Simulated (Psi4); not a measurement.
# CH8Si2 (SMILES [SiH3]C[SiH3]): CAM-B3LYP/def2-SVP

Aim: the energy change on altering one bond length of CH8Si2 at CAM-B3LYP/def2-SVP, from 2 runs. 

The results are computed with Psi4 1.11.

## Step 1: The molecule

The species is CH8Si2 (11 atoms), meant as a singlet with charge 0. SMILES: `[SiH3]C[SiH3]`. The coordinates come from a PBE0-D4/def2-TZVP relaxation.

Bond lengths: Si1–C2 1.872 Å, C2–Si3 1.872 Å, Si1–H4 1.488 Å, Si1–H5 1.487 Å, Si1–H6 1.487 Å, C2–H7 1.095 Å, C2–H8 1.095 Å, Si3–H9 1.487 Å, Si3–H10 1.487 Å, Si3–H11 1.488 Å. Some angles: Si1–C2–Si3 114.4°, Si1–C2–H7 108.8°, Si1–C2–H8 108.8°, Si3–C2–H7 108.8°, Si3–C2–H8 108.8°, C2–Si1–H4 111.1°, C2–Si1–H5 110.2°, C2–Si1–H6 110.2°, C2–Si3–H9 110.2°, C2–Si3–H10 110.2°.

## Step 2: Energy and forces at CAM-B3LYP/def2-SVP

Contents of input.json:

```json
{
  "schema_name": "qcschema_input",
  "schema_version": 1,
  "molecule": {
    "schema_name": "qcschema_molecule",
    "schema_version": 2,
    "symbols": ["Si", "C", "Si", "H", "H", "H", "H", "H", "H", "H", "H"],
    "geometry": [-2.19015478, 1.95533742, -0.65131301, -0.54110418, -1.1743514, -0.69086497, 2.52312453, -1.23274394, 1.0763691, -4.60299489, 1.84588448, -2.09096306, -0.55465351, 3.92858944, -1.8057467, -2.7661622, 2.71517739, 1.99294297, -1.8029877, -2.6033245, 0.11476307, -0.18791437, -1.71743979, -2.65652029, 2.09882432, -0.57517594, 3.77616413, 4.3124684, 0.63630858, -0.02192082, 3.71153549, -3.77828062, 0.95707069],
    "molecular_charge": 0,
    "molecular_multiplicity": 1,
    "fix_symmetry": "c1",
    "fix_com": true,
    "fix_orientation": true
  },
  "driver": "gradient",
  "model": {
    "method": "cam-b3lyp",
    "basis": "def2-SVP"
  },
  "keywords": {
    "puream": true,
    "e_convergence": 1e-09,
    "d_convergence": 1e-08,
    "scf_type": "pk",
    "dft_radial_points": 99,
    "dft_spherical_points": 590,
    "scf_properties": ["LOWDIN_CHARGES", "MAYER_INDICES", "WIBERG_LOWDIN_INDICES"]
  }
}
```

The run is started by

```
psi4 --qcschema input.json -n 1 --memory 2200MB
```

stdout:

```text
[...]
  Running in c1 symmetry.
[...]
  Nuclear repulsion =  151.529950718332515
[...]
  Multiplicity = 1
[...]
  Nalpha       = 21
  Nbeta        = 21
[...]
    Number of basis functions: 90
[...]
   @RKS iter   1:  -621.50928040267956   -4.36601e-01   5.83900e-03 DIIS/ADIIS
[...]
   @RKS iter   9:  -621.66039576210164   -5.28644e-11   8.43908e-09 DIIS
[...]
    Orbital Energies [Eh]
    ---------------------
    Doubly Occupied:
       1A    -66.184581     2A    -66.184546     3A    -10.248464
       4A     -5.355789     5A     -5.355750     6A     -3.717710
       7A     -3.717704     8A     -3.717698     9A     -3.717698
      10A     -3.717559    11A     -3.717518    12A     -0.786939
      13A     -0.610358    14A     -0.588971    15A     -0.499933
      16A     -0.447008    17A     -0.412072    18A     -0.401548
      19A     -0.399155    20A     -0.386577    21A     -0.371964
[...]
  @RKS Final Energy:  -621.66039576210164
   => Energetics <=
    Nuclear Repulsion Energy =            151.5299507183325147
    One-Electron Energy =               -1159.3952532272089684
    Two-Electron Energy =                 423.8376801620897254
    DFT Exchange-Correlation Energy =     -37.6327734153149720
    Empirical Dispersion Energy =           0.0000000000000000
    VV10 Nonlocal Energy =                  0.0000000000000000
    Total Energy =                       -621.6603957621017571
[...]
 Multipole Moments:
 ------------------------------------------------------------------------------------
     Multipole            Electronic (a.u.)      Nuclear  (a.u.)        Total (a.u.)
 ------------------------------------------------------------------------------------
 L = 1.  Multiply by 2.5417464519 to convert [e a0] to [Debye]
 Dipole X            :         -1.7439734            1.6230670           -0.1209065
 Dipole Y            :         -3.7843727            3.5219394           -0.2624333
 Dipole Z            :         -2.2257447            2.0713854           -0.1543593
 Magnitude           :                                                    0.3275918
[...]
  -Total Gradient:
     Atom            X                  Y                   Z
    ------   -----------------  -----------------  -----------------
       1        0.002252517324    -0.001794370940     0.000741065829
       2       -0.001439518528    -0.003109662058    -0.001821005195
       3       -0.002440168826     0.001378477401    -0.000980267710
       4        0.000796335731    -0.000026134065     0.000456699083
       5       -0.000483506801    -0.000831604467     0.000375627823
       6        0.000264728686    -0.000424153612    -0.000906710089
       7        0.002951532693     0.003445070630    -0.001695220739
       8       -0.000696210435     0.001440612266     0.004557657699
       9       -0.000011094304    -0.000237027903    -0.001004814475
      10       -0.000754966008    -0.000646219989     0.000274973462
      11       -0.000437586769     0.000809477254     0.000004606468
[...]
```

Wall time 31 s (1 thread of Intel Xeon Platinum 8488C (Sapphire Rapids), shared host); peak memory 1.1 GiB.

## Step 3: The distorted shape at the same level

Contents of input.in:

```
memory 2200 mb

molecule mol {
  0 1
  Si    -1.49895911     1.04354834    -3.82435592
  C      0.15009150    -2.08614048    -3.86390789
  Si     3.21432020    -2.14453302    -2.09667381
  H     -3.91179922     0.93409540    -5.26400597
  H      0.13654216     3.01680036    -4.97878961
  H     -2.76616220     2.71517739     1.99294297
  H     -1.11179202    -3.51511358    -3.05827985
  H      0.50328131    -2.62922887    -5.82956321
  H      2.79002000    -1.48696502     0.60312121
  H      5.00366408    -0.27548049    -3.19496374
  H      4.40273117    -4.69006969    -2.21597222
  units bohr
  symmetry c1
}

set {
  puream true
  e_convergence 1e-09
  d_convergence 1e-08
  scf_type pk
  dft_radial_points 99
  dft_spherical_points 590
}

gradient('cam-b3lyp/def2-SVP')
```

The run is started by

```
psi4 -i input.in -o input.out -n 1
```

input.out (excerpt; [...] marks lines left out):

```text
[...]
  Running in c1 symmetry.
[...]
  Nuclear repulsion =  147.566941829163881
[...]
  Multiplicity = 1
[...]
  Nalpha       = 21
  Nbeta        = 21
[...]
    Number of basis functions: 90
[...]
   @RKS iter   1:  -621.29929447344341   -4.59254e-01   6.13780e-03 DIIS/ADIIS
[...]
   @RKS iter  11:  -621.48648534770291   -1.00044e-11   6.38344e-09 DIIS
[...]
    Orbital Energies [Eh]
    ---------------------
    Doubly Occupied:
       1A    -66.245159     2A    -66.194322     3A    -10.272109
       4A     -5.411032     5A     -5.365738     6A     -3.775853
       7A     -3.771671     8A     -3.771510     9A     -3.727757
      10A     -3.727605    11A     -3.727436    12A     -0.807930
      13A     -0.620739    14A     -0.597040    15A     -0.516746
      16A     -0.467607    17A     -0.432012    18A     -0.408529
      19A     -0.405184    20A     -0.391937    21A     -0.268249
[...]
  @RKS Final Energy:  -621.48648534770291
   => Energetics <=
    Nuclear Repulsion Energy =            147.5669418291638806
    One-Electron Energy =               -1150.4698094676850815
    Two-Electron Energy =                 418.9203078198587491
    DFT Exchange-Correlation Energy =     -37.5039255290404583
    Empirical Dispersion Energy =           0.0000000000000000
    VV10 Nonlocal Energy =                  0.0000000000000000
    Total Energy =                       -621.4864853477029101
[...]
 Multipole Moments:
[...]
  -Total Gradient:
     Atom            X                  Y                   Z
    ------   -----------------  -----------------  -----------------
       1        0.003967153876    -0.002864771880    -0.012482466064
       2        0.002733191965    -0.005206360325    -0.011322758039
       3       -0.007000696678     0.001531890607    -0.006369648866
       4        0.003140978776    -0.001954844108    -0.006075664679
       5        0.000480901661    -0.003215743175    -0.005865129060
       6       -0.007454466357     0.009807040747     0.033836195020
       7        0.002599811646     0.003365026012    -0.001518322314
       8        0.000579276461    -0.001575402534     0.007115232102
       9        0.000487662364    -0.000008933616     0.000361970182
      10        0.000022347849    -0.000605361110     0.001120480420
      11        0.000444396139     0.000724837482     0.001199341267
[...]
```

Run time: 32 s. Hardware: 1 thread of Intel Xeon Platinum 8488C (Sapphire Rapids), shared host; peak memory 1.1 GiB.

## Step 4: Outcome

At CAM-B3LYP/def2-SVP:

| quantity | value |
| --- | --- |
| first shape: total energy | -621.66040 Eh |
| first shape: dipole moment | 0.83 D |
| first shape: HOMO energy | -10.12 eV |
| first shape: LUMO energy | 1.76 eV |
| first shape: HOMO–LUMO gap | 11.88 eV |
| first shape: largest force on an atom | 0.249 eV/Å |
| distorted shape: total energy | -621.48649 Eh |
| distorted shape: dipole moment | 3.54 D |
| distorted shape: HOMO energy | -7.30 eV |
| distorted shape: LUMO energy | -2.50 eV |
| distorted shape: HOMO–LUMO gap | 4.80 eV |
| distorted shape: largest force on an atom | 1.852 eV/Å |
| energy change with the Si1–H6 bond stretched from 1.487 to 3.272 Å | 4.732 eV |

In words: With the Si1–H6 bond stretched from 1.487 to 3.272 Å the energy rises by 4.73 eV (457 kJ/mol). The first shape isn't relaxed at this level, so the change isn't measured from a minimum. A restricted reference can't describe the breaking bond well at this length.
